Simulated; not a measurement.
Input file:

```yaml
crystal:
  periodic: [false, false, false]
  atoms:
    - {symbol: Si, position_ang: [-1.650526, 0.000000, 0.000000]}
    - {symbol: H, position_ang: [-2.145398, 1.399708, 0.000000]}
    - {symbol: H, position_ang: [-2.145398, -0.699854, 1.212183]}
    - {symbol: H, position_ang: [-2.145398, -0.699854, -1.212182]}
    - {symbol: H, position_ang: [-0.269526, 0.000000, 0.000000]}
    - {symbol: S, position_ang: [1.656474, 0.000000, 0.000000]}
basis:
  gaussian: {orbitals: cc-pVDZ}
magnetization: {spin_polarized: false, initial_magnetization: 2}
hamiltonian: {pseudopotentials: {relativity: none}}
correlation: {method: bccd_t, electrons: valence}
```

```sh
$ dft run in.yaml --threads 1 --pin off --events-out ev --progress --plain --max-ram 2393MiB
```

Output:

```
549 factors; integrals over basis functions are off by at most 1.3e-3 eV
mean field evaluation 1: about -18739.3801 eV, gradient 1.1e1 eV
mean field evaluation 2: about -18739.3821 eV, gradient 1.1e1 eV
mean field evaluation 4: about -18740.6667 eV, gradient 1.2e0 eV
mean field evaluation 8: about -18740.6803 eV, gradient 1.5e-3 eV
mean field evaluation 16: about -18740.6755 eV, gradient 2.9e-1 eV
mean field evaluation 32: about -18740.6803 eV, gradient 5.6e-2 eV
mean field evaluation 64: about -18740.6794 eV, gradient 5.3e-1 eV
mean field evaluation 96: about -18740.6803 eV, gradient 1.3e-3 eV
mean field evaluation 128: about -18739.9596 eV, gradient 2.1e-2 eV
mean field -18740.68029805 eV, -688.7072980638 hartree, gradient 3.9e-6 eV, S^2 2.000000; 10 other end points of the search recorded, 0 dependent functions left out
mean field evaluation 160: about -18740.8080 eV, gradient 1.5e-1 eV
mean field evaluation 192: about -18740.2156 eV, gradient 1.6e0 eV
mean field evaluation 224: about -18740.4193 eV, gradient 1.7e0 eV
determinant -18740.68029805 eV, -688.7072980638 hartree, with singles and doubles -18747.80524677 eV, -688.9691350999 hartree
determinant -18739.95956741 eV, -688.6808117014 hartree, with singles and doubles -18747.08891823 eV, -688.9428105117 hartree
10 core orbitals not correlated: weight in the atoms' cores, before any rotation towards them, 1.000 or more for the frozen orbitals, at most 0.000 for the correlated occupied ones
reference -18740.68029805 eV, -688.7072980638 hartree; 8, 6 occupied and 38, 40 virtual orbitals, 549 factors
second order -5.73889284 eV of doubles, -0.08351161 eV of singles
cycle   1  -7.12403786 eV  change    9.1e-4 eV  update   2.6e-3
cycle   2  -7.12265602 eV  change    1.4e-3 eV  update   8.8e-4
cycle   3  -7.12220322 eV  change    4.5e-4 eV  update   4.5e-4
cycle   4  -7.12231297 eV  change   -1.1e-4 eV  update   1.6e-4
cycle   5  -7.12234737 eV  change   -3.4e-5 eV  update   5.4e-5
cycle   6  -7.12234260 eV  change    4.8e-6 eV  update   1.7e-5
perturbative correction -0.12439883 eV, -0.0045715726 hartree
Total energy: -18747.92703948 eV, -688.9736108994 hartree
```

Ran on 1 thread of Arm Neoverse V2, shared host: 5.5 s wall, 0.21 GiB peak host memory.
